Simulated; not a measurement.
Input file:

```yaml
crystal:
  periodic: [false, false, false]
  atoms:
    - {symbol: F, position_ang: [0.119772, -0.569289, -2.374048]}
    - {symbol: Ge, position_ang: [-0.045102, -0.043842, 1.084975]}
    - {symbol: Si, position_ang: [0.031518, 0.435387, -1.139644]}
    - {symbol: H, position_ang: [0.114627, 1.758220, -1.688561]}
basis:
  gaussian: {orbitals: def2-SVP}
magnetization: {spin_polarized: false}
hamiltonian: {xc: {name: PBE}}
correlation: {method: ccsd, electrons: outside_noble_gas}
accuracy: high
scf: {lower_state_search: light}
```

```sh
$ dft run in.yaml --threads 1 --pin off --events-out ev --progress --plain --max-ram 2393MiB
```

Log:

```
1240 factors; integrals over basis functions are off by at most 4.3e-9 eV
mean field evaluation 1: about -67099.1984 eV, gradient 3.4e1 eV
mean field evaluation 2: about -67099.1977 eV, gradient 3.4e1 eV
mean field evaluation 4: about -67100.8646 eV, gradient 9.2e0 eV
mean field evaluation 8: about -67101.1581 eV, gradient 1.9e-1 eV
mean field evaluation 16: about -67101.1574 eV, gradient 3.1e-4 eV
mean field evaluation 32: about -67101.1563 eV, gradient 1.1e-1 eV
mean field -67101.15739370 eV, -2465.9220514203 hartree, gradient 1.2e-8 eV, S^2 0.000000; 2 other end points of the search recorded, 0 dependent functions left out; unrestricted orbitals would lower it
mean field evaluation 64: about -67045.1986 eV, gradient 1.1e-3 eV
unrestricted determinant -67045.19863356 eV, -2463.8656049155 hartree, S^2 1.0243
20 core orbitals not correlated: weight in the atoms' cores, before any rotation towards them, 0.999 or more for the frozen orbitals, at most 0.000 for the correlated occupied ones
reference -67043.74440202 eV, -2463.8121628921 hartree; 8, 8 occupied and 41, 41 virtual orbitals, 1240 factors
second order -9.95553217 eV of doubles, -0.58841250 eV of singles
cycle   1  -10.33239856 eV  change    1.9e-1 eV  update   1.1e-1
cycle   2  -10.69103553 eV  change   -3.6e-1 eV  update   5.5e-2
cycle   3  -10.82929801 eV  change   -1.4e-1 eV  update   1.9e-2
...
cycle  22  -10.83672108 eV  change    7.5e-8 eV  update   1.3e-7
cycle  23  -10.83672099 eV  change    9.8e-8 eV  update   6.6e-8
cycle  24  -10.83672101 eV  change   -2.1e-8 eV  update   3.8e-8
cycle  25  -10.83672064 eV  change    3.6e-7 eV  update   1.7e-7
cycle  26  -10.83672066 eV  change   -2.1e-8 eV  update   8.2e-8
cycle  27  -10.83672066 eV  change    2.5e-9 eV  update   4.2e-8
cycle  28  -10.83672068 eV  change   -2.1e-8 eV  update   2.0e-8
cycle  29  -10.83672069 eV  change   -8.2e-9 eV  update   8.7e-9
cycle  30  -10.83672069 eV  change   -2.3e-9 eV  update   3.6e-9
cycle  31  -10.83672069 eV  change   9.3e-11 eV  update   1.7e-9
Total energy: -67054.58112271 eV, -2464.2104050322 hartree
```

Ran on 1 thread of Arm Neoverse V1, shared host: 11 s wall, 0.24 GiB peak host memory.
